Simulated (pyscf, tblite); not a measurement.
**Routes from HO–Si(OH)(OH)–F (SMILES O[Si](O)(O)F) + H• (SMILES [H])**

Candidate steps break at most two bonds and form at most two. Each was searched with GFN2-xTB (tblite) first. Optimised with ωB97X-D3(BJ)/def2-SVP in PySCF. Energies: ωB97M-D3(BJ)/def2-TZVP, kJ/mol, from the separated reactants, doublet surface; ΔG‡ with ideal gas, 1 atm, RRHO with modes under 100 cm⁻¹ raised to 100, one conformer, R ln 2 for chiral ones without a mode under 150 cm⁻¹.

```tsv
products	type	ΔE‡	ΔE	ΔG‡ 298 K	ΔG‡ 900 K	ν‡ (cm⁻¹)
HO–Si(OH)(OH)–F + H•	substitution at O	141.8	0.0	154.6	208.8	2908i
HO–Si•(OH)–OH + HF	atom transfer	223.3	+120.8	243.2	290.5	1670i
```

Row 2: On the product side the descent ends in a bound adduct (not fully relaxed), 43.7 kJ/mol under the separated species and 164.5 kJ/mol under the saddle at ωB97X-D3(BJ)/def2-TZVP. 

Candidates for which no direct saddle was found, with how the search ended (this doesn't prove that none exists):
- O=Si(OH)–OH + HF + H: saddle search did not converge
- •O–Si(OH)(OH)–F + H₂: search ended without exactly one imaginary mode

Plain bond fissions and candidates not yet searched are not listed, and one of them may be faster. Each barrier is that of the saddle found; lower ones may exist.
